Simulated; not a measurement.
Species: Al (charge 0, doublet).

Basis-set convergence of Hartree-Fock and MP2 correlation energies (hartree) with the program. Valence correlation only, unless marked. UHF or UKS for open shells. No spin-orbit coupling. No relativistic terms.

```csv
basis,functions,E(HF),"E(corr, MP2)"
aug-cc-pV(D+d)Z,32,-241.87429,-0.03136
aug-cc-pV(T+d)Z,55,-241.87922,-0.03612
aug-cc-pV(Q+d)Z,89,-241.88045,-0.03814
```

Extrapolating the two largest sets (X = 3 and 4) as X^-3: E(corr) = (64·(-0.03814) - 27·(-0.03612))/37 = -0.0396 Eh, an estimate of the basis-set limit. The largest set recovers 96.3 % of it, the smallest 79.2 %.
